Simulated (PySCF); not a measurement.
**CH2Cl2 (dichloromethane) at CISD/STO-3G**

Aim: the vertical singlet–triplet gap of CH2Cl2 (dichloromethane) at CISD/STO-3G, from 2 runs. Input form: a Python script.

The results are computed with PySCF 2.14.0.

7 further runs of the same task are left out: 1 that didn't finish, 6 set aside as unsound or not needed.

## (1) The system as given

CH2Cl2 has 5 atoms, charge 0, and is taken as a singlet. SMILES: `ClCCl`. The coordinates come from a PBE0-D4/def2-TZVP relaxation.

Bond lengths: Cl1–C2 1.762 Å, C2–Cl3 1.762 Å, C2–H4 1.086 Å, C2–H5 1.086 Å. Angles: Cl1–C2–Cl3 112.9°, Cl1–C2–H4 108.1°, Cl1–C2–H5 108.1°, Cl3–C2–H4 108.1°, Cl3–C2–H5 108.1°, H4–C2–H5 111.4°.

## (2) A single-point energy at CISD/STO-3G

input.py

```python
from pyscf import gto, ci

molecule = gto.M(
    atom=[
    ('Cl', (1.630750, -0.338670, 0.265360)),
    ('C', (-0.101090, -0.082670, 0.062890)),
    ('Cl', (-0.474220, 1.284450, -0.984760)),
    ('H', (-0.525010, -0.976700, -0.384090)),
    ('H', (-0.530410, 0.113600, 1.040610)),
],
    verbose=3,
    max_memory=1860,
    charge=0,
    basis='sto-3g',
)

calc0 = molecule.RHF()
calc0.conv_tol = 1e-10
calc0.kernel()
if not calc0.converged:
    calc0 = calc0.newton().run(calc0.mo_coeff, calc0.mo_occ)

cisd = ci.CISD(calc0, frozen=11)
cisd.kernel()
etot = cisd.e_tot
print('Final energy', etot)
```

The run is started by

```bash
$ OMP_NUM_THREADS=1 python input.py
```

What it wrote:

```text
converged SCF energy = -947.710858243099
E(RCISD) = -947.8001072787993  E_corr = -0.08924903570031928
Final energy -947.8001072787993
```

Run time: 0.7 s. Hardware: 1 thread of Arm Neoverse V2, shared host; peak memory 0.12 GiB.

## (3) The triplet, same level

job.py

```python
from pyscf import gto, scf, ci

mol = gto.M(
    atom='''
Cl       1.630750      -0.338670       0.265360
C       -0.101090      -0.082670       0.062890
Cl      -0.474220       1.284450      -0.984760
H       -0.525010      -0.976700      -0.384090
H       -0.530410       0.113600       1.040610
''',
    charge=0,
    verbose=4,
    max_memory=1860,
    basis='sto-3g',
    spin=2,
)

mf = scf.UHF(mol)
mf.conv_tol = 1e-10
mf.kernel()
if not mf.converged:
    mf = mf.newton().run(mf.mo_coeff, mf.mo_occ)

cisd = ci.CISD(mf, frozen=11)
cisd.kernel()
etot = cisd.e_tot
print(f'total energy: {etot:.8f} hartree')
```

The run is started by

```bash
$ OMP_NUM_THREADS=1 python job.py
```

What it wrote:

```text
PySCF version 2.14.0

[INPUT] num. atoms = 5
[INPUT] num. electrons = 42
[INPUT] charge = 0
[INPUT] spin (= nelec alpha-beta = 2S) = 2
[INPUT] symmetry False subgroup None
[INPUT] Mole.unit = angstrom
[INPUT] Symbol           X                Y                Z      unit          X                Y                Z       unit  Magmom
[INPUT]  1 Cl     1.630750000000  -0.338670000000   0.265360000000 AA    3.081670877634  -0.639993546606   0.501457724415 Bohr   0.0
[INPUT]  2 C     -0.101090000000  -0.082670000000   0.062890000000 AA   -0.191032413932  -0.156223658718   0.118844875974 Bohr   0.0
[INPUT]  3 Cl    -0.474220000000   1.284450000000  -0.984760000000 AA   -0.896145922791   2.427258720698  -1.860926698427 Bohr   0.0
[INPUT]  4 H     -0.525010000000  -0.976700000000  -0.384090000000 AA   -0.992125112658  -1.845695505863  -0.725824907184 Bohr   0.0
[INPUT]  5 H     -0.530410000000   0.113600000000   1.040610000000 AA   -1.002329633731   0.214672887751   1.966467902484 Bohr   0.0

nuclear repulsion = 134.840211906119
number of shells = 15
number of NR pGTOs = 75
number of NR cGTOs = 25
basis = sto-3g
ecp = {}

******** <class 'pyscf.scf.uhf.UHF'> ********
method = UHF
initial guess = minao
damping factor = 0
level_shift factor = 0
DIIS = <class 'pyscf.scf.diis.CDIIS'>
diis_start_cycle = 1
diis_space = 8
diis_damp = 0
SCF conv_tol = 1e-10
SCF conv_tol_grad = None
SCF max_cycles = 50
direct_scf = True
direct_scf_tol = 1e-13
number electrons alpha = 22  beta = 20
Set gradient conv threshold to 1e-05
init E= -947.310042560272
[... the frontier-level lines of each cycle are left out ...]


cycle= 1 E= -947.280707221505  delta_E= 0.0293  |g|= 0.219  |ddm|= 2.69


cycle= 2 E= -947.348944557871  delta_E= -0.0682  |g|= 0.0944  |ddm|= 0.574


cycle= 3 E= -947.358869173619  delta_E= -0.00992  |g|= 0.039  |ddm|= 0.167
cycle= 4 E= -947.363672658391  delta_E= -0.0048  |g|= 0.0181  |ddm|= 0.155
cycle= 5 E= -947.364855125046  delta_E= -0.00118  |g|= 0.00486  |ddm|= 0.0975
cycle= 6 E= -947.364908902674  delta_E= -5.38e-05  |g|= 0.0019  |ddm|= 0.0167
cycle= 7 E= -947.364917113527  delta_E= -8.21e-06  |g|= 0.000367  |ddm|= 0.00883
cycle= 8 E= -947.364917423251  delta_E= -3.1e-07  |g|= 9.24e-05  |ddm|= 0.00155
cycle= 9 E= -947.364917467119  delta_E= -4.39e-08  |g|= 8.88e-05  |ddm|= 0.000747
cycle= 10 E= -947.364917457714  delta_E= 9.4e-09  |g|= 8.06e-05  |ddm|= 0.000155
cycle= 11 E= -947.364917420115  delta_E= 3.76e-08  |g|= 2.73e-05  |ddm|= 0.000921
cycle= 12 E= -947.364917417857  delta_E= 2.26e-09  |g|= 4.93e-06  |ddm|= 0.00034
cycle= 13 E= -947.364917417902  delta_E= -4.48e-11  |g|= 1.03e-06  |ddm|= 2.14e-05
Extra cycle  E= -947.364917417902  delta_E= 2.27e-13  |g|= 5.47e-07  |ddm|= 3.45e-06
converged SCF energy = -947.364917417902  <S^2> = 2.005581  2S+1 = 3.0037184

******** <class 'pyscf.ci.ucisd.UCISD'> ********
CISD nocc = (np.int64(11), np.int64(9)), nmo = (14, 14)
frozen orbitals 11
max_cycle = 50
direct = 0
conv_tol = 1e-09
max_cycle = 50
max_space = 12
lindep = 0
nroots = 1
Init t2, MP2 energy = -0.0668898135814419
UCISD converged
E(UCISD) = -947.4648832342255  E_corr = -0.09996581632340604
total energy: -947.46488323 hartree
```

Wall time 0.7 s (1 thread of Arm Neoverse V2, shared host); peak memory 0.1 GiB.

## (4) Outcome

At CISD/STO-3G, 11 core orbitals frozen:

| quantity | value |
| --- | --- |
| singlet: total energy | -947.80011 Eh |
| singlet: dipole moment (Hartree–Fock density) | 2.18 D |
| singlet: HOMO energy (Hartree–Fock orbitals) | -10.87 eV |
| singlet: LUMO energy (Hartree–Fock orbitals) | 8.60 eV |
| singlet: HOMO–LUMO gap (Hartree–Fock orbitals) | 19.47 eV |
| singlet: correlation energy (11 core orbitals frozen) | -89.2 mEh |
| triplet: total energy | -947.46488 Eh |
| triplet: dipole moment (Hartree–Fock density) | 2.15 D |
| triplet: HOMO energy (Hartree–Fock orbitals) (highest over α and β) | -2.36 eV |
| triplet: LUMO energy (Hartree–Fock orbitals) (lowest over α and β) | -1.85 eV |
| triplet: correlation energy (11 core orbitals frozen) | -100.0 mEh |
| triplet: ⟨S²⟩ of the reference determinant | 2.006 |
| vertical energy of the triplet above the singlet | 9.122 eV |

What this shows: At this shape the triplet lies 9.12 eV (880 kJ/mol) above the singlet. In a minimal basis such a difference can be off by several eV, whatever the method. Mulliken charges (triplet) of the mean-field density run from -0.09 on C2 to +0.11 on H4; they depend strongly on the basis.
